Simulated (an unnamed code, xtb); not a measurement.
**CH3FNO: where a starting geometry ends**

The starting geometry of this gas-phase doublet has its atoms placed at random.

```xyz
7

C     1.6301   -1.3229    0.8103
F    -1.6369   -0.1966    0.5356
N     0.0281   -0.7998    1.2633
O    -1.4381   -1.6723    0.4169
H    -1.4693    0.4246    0.9346
H     1.0331   -0.6436    0.0768
H     0.6661   -1.3774    1.0875
```

**Question.** Guess where an optimisation with r2SCAN-D4/def2-SVP ends from this start.

**Answer.** It loosens into CH2NO + FH, which stay close as a complex. Distances that change by over a tenth: F2–O4 (1.49 → 2.66 Å), F2–H5 (0.76 → 0.93 Å). Contacts that open: N3–H7 (0.88 → 2.03 Å). Contacts that close: C1–N3 (1.75 → 1.28 Å), N3–O4 (1.90 → 1.22 Å).

The energy falls by 19.05 eV over 39 steps:

```csv
step,E − E(last) (eV)
1,19.048
5,7.194
9,4.447
14,2.211
18,0.773
22,0.156
26,0.056
31,0.005
35,0.001
39,0.000
```

Final geometry (Å):

```xyz
7

C     0.8685   -1.1333    0.8652
F    -1.3643    0.8051    0.1603
N    -0.1668   -1.8505    1.0955
O    -1.3737   -1.7118    1.0223
H    -1.7270   -0.0113    0.4360
H     0.7293   -0.1053    0.5026
H     1.8471   -1.5808    1.0432
```

From the same start GFN2-xTB ends elsewhere, in pieces: CH2N + FHO.

From so rough a start the end depends on the optimiser's path, so another program may land elsewhere. No frequencies were run, so the end isn't proven a minimum. Open shells are spin-unrestricted. Run with the unnamed code, 6.2 min on 1 thread of Arm Neoverse V1, on a shared host.
